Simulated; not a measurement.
System: NH3, charge 0, triplet. This triplet is an excited state, 5.7 eV above the singlet at CCSD(T)/cc-pV5Z. NH3 (parent SMILES N, triplet).
B3LYP-D3(BJ)/def2-TZVP minimum from the program:
```
N
H 1 1.1010
H 1 1.1010 2 120.00
H 1 1.1010 2 120.00 3 180.00
```
Charge 0, spin multiplicity 3.

Total energies in cc-pVTZ, 8 correlated electrons, 1 frozen orbitals. Open shells are spin-unrestricted; no spin-orbit coupling. Correlated methods leave the cores frozen. No relativity. The spin of H3N (parent SMILES N, triplet) was assumed, and the state is the lowest solution found for it.

| method | program | energy (Eh) | minus CCSDT(Q) (mEh) |
|---|---|---|---|
| HF | unnamed code | -56.03071 | 230.39 |
| MP2 | unnamed code | -56.23397 | 27.13 |
| CCSD | unnamed code | -56.25293 | 8.17 |
| CCSD(T) | unnamed code | -56.26022 | 0.87 |
| CCSDT(Q) | unnamed code | -56.26110 | 0.00 |

Rough core times of the program's runs on a shared machine: CCSD(T) under 20 s, CCSDT(Q) 50 s.
